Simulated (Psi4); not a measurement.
# OF (SMILES [O]F) at UPBE/def2-QZVPP (sweep point 12)

We compute energy and one-electron properties of OF. The job is set up through a Python script.

The results are computed with Psi4 1.11.

10 further runs of the same task are left out: 10 set aside as unsound or not needed.

## 1. The system as given

OF: 2 atoms, total charge 0, spin state doublet. As SMILES, `[O]F`. Geometry: relaxed at GFN2-xTB.

Bond lengths: O1–F2 1.298 Å.

## 2. Energy and one-electron properties at UPBE/def2-QZVPP (sweep point 12)

File fo.py:

```python
import psi4

psi4.set_memory('1600 MB')
psi4.set_num_threads(1)
psi4.set_output_file('run.log', False)

geom = psi4.geometry("""
0 2
O      0.000000     0.000000     0.000000
F      0.000000     0.000000     1.298450
symmetry c1
""")

psi4.set_options({
    'basis': 'def2-QZVPP',
    'reference': 'uks',
    'puream': True,
    'scf_type': 'pk',
    'dft_radial_points': 99,
    'dft_spherical_points': 590,
    'maxiter': 150,
})

energy_value, wavefunction = psi4.energy("pbe", return_wfn=True)
psi4.oeprop(wavefunction, "DIPOLE", "QUADRUPOLE", "MULLIKEN_CHARGES", "LOWDIN_CHARGES")
print('E =', round(energy_value, 9))
```

Command:

```sh
python fo.py
```

run.log:

```text
[...]
  Running in c1 symmetry.
[...]
  Nuclear repulsion =   29.343262480834841
[...]
  Multiplicity = 2
[...]
  Nalpha       = 9
  Nbeta        = 8
[...]
    Number of basis functions: 114
[...]
   @UKS iter   1:  -174.74831627959333   -1.67407e-01   3.41451e-03 DIIS/ADIIS
[...]
   @UKS iter   8:  -174.80081960435896   -1.86592e-07   5.02867e-07 DIIS
[...]
   @S^2 Observed:                7.519814515E-01
[...]
    Orbital Energies [Eh]
    ---------------------
    Alpha Occupied:
       1A    -24.373576     2A    -18.897535     3A     -1.262700
       4A     -0.859068     5A     -0.533910     6A     -0.512841
       7A     -0.478948     8A     -0.319621     9A     -0.265528
    Alpha Virtual:
      10A     -0.048028    11A      0.206460    12A      0.212390
      13A      0.226390    14A      0.284871    15A      0.338191
      16A      0.346003    17A      0.352538    18A      0.815509
      19A      0.880555    20A      0.880878    21A      0.974959
      22A      1.000091    23A      1.188430    24A      1.215476
      25A      1.251031    26A      1.346053    27A      1.346059
[...]
  @UKS Final Energy:  -174.80081960435896
   => Energetics <=
    Nuclear Repulsion Energy =             29.3432624808348415
    One-Electron Energy =                -300.4041017762032197
    Two-Electron Energy =                 114.9892923906616318
    DFT Exchange-Correlation Energy =     -18.7292726996522028
    Empirical Dispersion Energy =           0.0000000000000000
    VV10 Nonlocal Energy =                  0.0000000000000000
    Total Energy =                       -174.8008196043589635
[...]
 Multipole Moments:
 ------------------------------------------------------------------------------------
     Multipole            Electronic (a.u.)      Nuclear  (a.u.)        Total (a.u.)
 ------------------------------------------------------------------------------------
 L = 1.  Multiply by 2.5417464519 to convert [e a0] to [Debye]
 Dipole X            :         -0.0000000            0.0000000           -0.0000000
 Dipole Y            :          0.0000000            0.0000000            0.0000000
 Dipole Z            :          0.6990860           -0.5632697            0.1358162
 Magnitude           :                                                    0.1358162
 L = 2.  Multiply by 1.3450342976 to convert [e a0^2] to [Debye ang]
 Quadrupole XX       :         -7.1009379            0.0000000           -7.1009379
 Quadrupole XY       :          0.1840729            0.0000000            0.1840729
[...]
  Mulliken Charges: (a.u.)
   Center  Symbol    Alpha    Beta     Spin     Total
       1     O     4.42077  3.60486  0.81591 -0.02564
       2     F     4.57923  4.39514  0.18409  0.02564
   Total alpha =  9.00000, Total beta =  8.00000, Total charge =  0.00000
  Lowdin Charges: (a.u.)
   Center  Symbol    Alpha    Beta     Spin     Total
       1     O     4.45254  3.66560  0.78695 -0.11814
       2     F     4.54746  4.33440  0.21305  0.11814
  Total alpha =  9.00000, Total beta =  8.00000, Total charge =  0.00000
```

Standard output:

```text
E = -174.800819604
```

Wall time 9.6 s (1 thread of Intel Xeon 6975P-C (Granite Rapids), shared host); peak memory 0.68 GiB.

Atomic charges (e):

| atom | Löwdin | Mulliken |
| --- | --- | --- |
| O1 | -0.118 | -0.026 |
| F2 | +0.118 | +0.026 |

## 3. Summary of results

At UPBE/def2-QZVPP (sweep point 12):

| quantity | value |
| --- | --- |
| total energy | -174.80082 Eh |
| dipole moment | 0.35 D |
| HOMO energy (highest over α and β) | -6.78 eV |
| LUMO energy (lowest over α and β) | -6.21 eV |
| ⟨S²⟩ | 0.752 |
